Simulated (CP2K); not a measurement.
# BNH3 (SMILES B[NH]): UPBE/TZV2P-MOLOPT-PBE-GTH (core potential)

What is the vertical ionisation energy of BNH3 at UPBE/TZV2P-MOLOPT-PBE-GTH (core potential)? 

Program for the calculation: CP2K 2026.2.

1 further run of the same task is left out (set aside as unsound or not needed).

### Step 1. The structure to begin with

BNH3: 5 atoms, total charge 0, spin state doublet. SMILES: `B[NH]`. The shape is that of a PBE0-D4/def2-TZVP optimisation.

Bond lengths: B1–N2 1.329 Å, B1–H3 1.210 Å, B1–H4 1.204 Å, N2–H5 0.999 Å. Angles: B1–N2–H5 163.9°, N2–B1–H3 118.8°, N2–B1–H4 121.2°, H3–B1–H4 119.9°.

### Step 2. The energy at UPBE/TZV2P-MOLOPT-PBE-GTH (core potential)

Input file molecule.xyz:

```xyz
5

B     -0.310800    -0.370100    -0.091600
N      0.531200     0.655200    -0.019800
H     -0.414800    -1.107400     0.862500
H     -0.964100    -0.573100    -1.081900
H      1.208400     1.321700     0.289300
```

Input file job.inp:

```
&FORCE_EVAL
  METHOD Quickstep
  &DFT
    BASIS_SET_FILE_NAME BASIS_MOLOPT_UZH
    POTENTIAL_FILE_NAME POTENTIAL_UZH
    MULTIPLICITY 2
    UKS T
    ! Quickstep
    &QS
      METHOD GPW
      EPS_DEFAULT 1.0E-10
    &END QS
    ! real-space grids
    &MGRID
      CUTOFF 400
      REL_CUTOFF 50
      NGRIDS 4
    &END MGRID
    ! cluster boundary conditions
    &POISSON
      PERIODIC NONE
      POISSON_SOLVER MULTIPOLE
    &END POISSON
    ! SCF settings
    &SCF
      SCF_GUESS ATOMIC
      EPS_SCF 1.0E-05
      MAX_SCF 40
      &OT
        MINIMIZER DIIS
        PRECONDITIONER FULL_ALL
      &END OT
      &OUTER_SCF
        EPS_SCF 1.0E-05
        MAX_SCF 2
      &END OUTER_SCF
    &END SCF
    &XC
      &XC_FUNCTIONAL PBE
      &END XC_FUNCTIONAL
    &END XC
    ! extra output
    &PRINT
      &MOMENTS
        PERIODIC F
        REFERENCE COM
        MAX_MOMENT 1
      &END MOMENTS
      &MO_CUBES
        NLUMO 2
        NHOMO -1
        WRITE_CUBE F
      &END MO_CUBES
      &HIRSHFELD OFF
      &END HIRSHFELD
    &END PRINT
  &END DFT
  &SUBSYS
    ! box in angstrom
    &CELL
      ABC 9.2 9.4 8.9
      PERIODIC NONE
    &END CELL
    &TOPOLOGY
      COORD_FILE_NAME molecule.xyz
      COORD_FILE_FORMAT XYZ
      &CENTER_COORDINATES
      &END CENTER_COORDINATES
    &END TOPOLOGY
    &KIND B
      BASIS_SET TZV2P-MOLOPT-PBE-GTH-q3
      POTENTIAL GTH-PBE-q3
    &END KIND
    &KIND N
      BASIS_SET TZV2P-MOLOPT-PBE-GTH-q5
      POTENTIAL GTH-PBE-q5
    &END KIND
    &KIND H
      BASIS_SET TZV2P-MOLOPT-PBE-GTH-q1
      POTENTIAL GTH-PBE-q1
    &END KIND
  &END SUBSYS
&END FORCE_EVAL

&GLOBAL
  PROJECT_NAME job
  RUN_TYPE ENERGY
  PRINT_LEVEL MEDIUM
&END GLOBAL
```

Run with:

```
$ OMP_NUM_THREADS=1 cp2k.psmp -i job.inp > job.out 2>&1
```

What it wrote:

```text
CP2K| version string:                                       CP2K version 2026.2
[...]
 GLOBAL| Method name                                                        CP2K
[...]
 GLOBAL| Run type                                                         ENERGY
[...]
 DFT| Spin unrestricted (spin-polarized) Kohn-Sham calculation               UKS
 DFT| Multiplicity                                                             2
[...]
 DFT| Charge                                                                   0
[...]
 FUNCTIONAL| PBE:
 QS| Method:                                                                 GPW
[...]
 QS| Density cutoff [a.u.]:                                                200.0
[...]
 QS| Relative density cutoff [a.u.]:                                        25.0
[...]
                             - Atoms:                                          5
[...]
                             - Spherical basis functions:                    100
[...]
 Number of electrons:                                                          6
[...]
     1 OT DIIS     0.15E+00    4.3     0.07461036       -13.0344018118 -1.30E+01
[...]
    19 OT DIIS     0.15E+00    2.6     0.00000575       -14.4939148545 -4.39E-08
  *** SCF run converged in    19 steps ***
[...]
  Overlap energy of the core charge distribution:               0.00000683486664
  Self energy of the core charge distribution:                -35.12082340213161
  Core Hamiltonian energy:                                     10.78359105117579
  Hartree energy:                                              14.45035486579616
  Exchange-correlation energy:                                 -4.60704420421812
  Total energy:                                               -14.49391485451113
[...]
                     Mulliken Population Analysis
 #  Atom  Element  Kind  Atomic population (alpha,beta) Net charge  Spin moment
       1     B        1         1.322750     1.373245     0.304005    -0.050496
       2     N        2         3.039699     2.228531    -0.268231     0.811168
       3     H        3         0.573885     0.442898    -0.016783     0.130987
       4     H        3         0.559230     0.453847    -0.013077     0.105383
       5     H        3         0.504436     0.501478    -0.005914     0.002958
 # Total charge and spin        6.000000     5.000000    -0.000000     1.000000
[...]
  Dipole moment [Debye]
    X=  0.8508555E+00 Y=  0.8240406E+00 Z=  0.4109180E+00  Total=      1.2537351
[...]
 WARNING : did not converge in ot_eigensolver
 number of iterations          299  exceeded maximum
 current gradient / target gradient   4.3522763025335851E-004  /    1.0000000000000001E-005
[...]
 WARNING : did not converge in ot_eigensolver
 number of iterations          299  exceeded maximum
 current gradient / target gradient   2.4532756352808711E-005  /    1.0000000000000001E-005
[...]
 HOMO - LUMO gap [eV] :    2.931145
 ENERGY| Total FORCE_EVAL ( QS ) energy [hartree]            -14.493914854511134
[...]
```

It took 65 s on 1 thread of Intel Xeon at 2.70GHz, shared host; peak memory 0.89 GiB.

### Step 3. The singlet cation, same level

Input file run.inp:

```
&GLOBAL
  PROJECT run
  RUN_TYPE ENERGY
  PRINT_LEVEL MEDIUM
&END GLOBAL
&FORCE_EVAL
  METHOD Quickstep
  &DFT
    BASIS_SET_FILE_NAME BASIS_MOLOPT_UZH
    POTENTIAL_FILE_NAME POTENTIAL_UZH
    CHARGE 1
    &QS
      METHOD GPW
      EPS_DEFAULT 1.0E-10
    &END QS
    &MGRID
      CUTOFF 400
      REL_CUTOFF 50
      NGRIDS 4
    &END MGRID
    &POISSON
      PERIODIC NONE
      POISSON_SOLVER MULTIPOLE
    &END POISSON
    &SCF
      SCF_GUESS ATOMIC
      EPS_SCF 1.0E-06
      MAX_SCF 50
      &OT
        MINIMIZER DIIS
        PRECONDITIONER FULL_ALL
      &END OT
      &OUTER_SCF
        EPS_SCF 1.0E-06
        MAX_SCF 5
      &END OUTER_SCF
    &END SCF
    &XC
      &XC_FUNCTIONAL PBE
      &END XC_FUNCTIONAL
    &END XC
    &PRINT
      &MOMENTS
        PERIODIC F
        REFERENCE COM
        MAX_MOMENT 1
      &END MOMENTS
      &MO_CUBES
        NLUMO 5
        NHOMO -1
        WRITE_CUBE F
      &END MO_CUBES
      &HIRSHFELD OFF
      &END HIRSHFELD
    &END PRINT
  &END DFT
  &SUBSYS
    &CELL
      ABC 9.2 9.4 8.9
      PERIODIC NONE
    &END CELL
    &COORD
      B     -0.310800    -0.370100    -0.091600
      N      0.531200     0.655200    -0.019800
      H     -0.414800    -1.107400     0.862500
      H     -0.964100    -0.573100    -1.081900
      H      1.208400     1.321700     0.289300
    &END COORD
    &TOPOLOGY
      &CENTER_COORDINATES
      &END CENTER_COORDINATES
    &END TOPOLOGY
    &KIND B
      BASIS_SET TZV2P-MOLOPT-PBE-GTH-q3
      POTENTIAL GTH-PBE-q3
    &END KIND
    &KIND N
      BASIS_SET TZV2P-MOLOPT-PBE-GTH-q5
      POTENTIAL GTH-PBE-q5
    &END KIND
    &KIND H
      BASIS_SET TZV2P-MOLOPT-PBE-GTH-q1
      POTENTIAL GTH-PBE-q1
    &END KIND
  &END SUBSYS
&END FORCE_EVAL
```

Run with:

```
$ OMP_NUM_THREADS=1 cp2k.psmp -i run.inp -o run.out
```

What it wrote:

```text
CP2K| version string:                                       CP2K version 2026.2
[...]
 GLOBAL| Method name                                                        CP2K
[...]
 GLOBAL| Run type                                                         ENERGY
[...]
 DFT| Spin restricted Kohn-Sham (RKS) calculation                            RKS
 DFT| Multiplicity                                                             1
[...]
 DFT| Charge                                                                   1
[...]
 FUNCTIONAL| PBE:
 QS| Method:                                                                 GPW
[...]
 QS| Density cutoff [a.u.]:                                                200.0
[...]
 QS| Relative density cutoff [a.u.]:                                        25.0
[...]
                             - Atoms:                                          5
[...]
                             - Spherical basis functions:                    100
[...]
 Number of electrons:                                                         10
[...]
     1 OT DIIS     0.15E+00    1.6     0.18330972       -12.4564478138 -1.25E+01
[...]
    26 OT DIIS     0.15E+00    1.6     0.00000097       -14.1149331538 -5.51E-11
  *** SCF run converged in    26 steps ***
[...]
  Overlap energy of the core charge distribution:               0.00000683486664
  Self energy of the core charge distribution:                -35.12082340213161
  Core Hamiltonian energy:                                     10.30463877847252
  Hartree energy:                                              14.94093206119377
  Exchange-correlation energy:                                 -4.23968742616213
  Total energy:                                               -14.11493315376080
[...]
                     Mulliken Population Analysis
 #  Atom  Element  Kind  Atomic population                           Net charge
       1     B        1          2.371836                              0.628164
       2     N        2          5.007761                             -0.007761
       3     H        3          0.844299                              0.155701
       4     H        3          0.848746                              0.151254
       5     H        3          0.927358                              0.072642
 # Total charge                             10.000000                  1.000000
[...]
  Dipole moment [Debye]
    X= -0.1777093E+00 Y= -0.4674285E+00 Z=  0.3848832E+00  Total=      0.6310349
[...]
 WARNING : did not converge in ot_eigensolver
 number of iterations          299  exceeded maximum
 current gradient / target gradient   5.6845079495083971E-004  /    1.0000000000000001E-005
[...]
 HOMO - LUMO gap [eV] :    1.603469
 ENERGY| Total FORCE_EVAL ( QS ) energy [hartree]            -14.114933153760802
[...]
```

It took 47 s on 1 thread of Intel Xeon at 2.70GHz, shared host; peak memory 0.71 GiB.

### Step 4. Results

Level: UPBE/TZV2P-MOLOPT-PBE-GTH (core potential).

```
                                          quantity         value
                        doublet BNH3: total energy  -14.49391 Eh
                       doublet BNH3: dipole moment        1.25 D
  doublet BNH3: HOMO energy (highest over α and β)      -6.37 eV
   doublet BNH3: LUMO energy (lowest over α and β)      -4.26 eV
                                doublet BNH3: ⟨S²⟩         0.756
                      singlet cation: total energy  -14.11493 Eh
                       singlet cation: HOMO energy     -15.77 eV
                       singlet cation: LUMO energy     -14.17 eV
                     singlet cation: HOMO–LUMO gap       1.60 eV
vertical ionisation energy (to the singlet cation)     10.313 eV
```

Removing an electron at fixed nuclei costs 10.31 eV (238 kcal/mol). Only the singlet of the ionised species was computed; a triplet could lie lower.
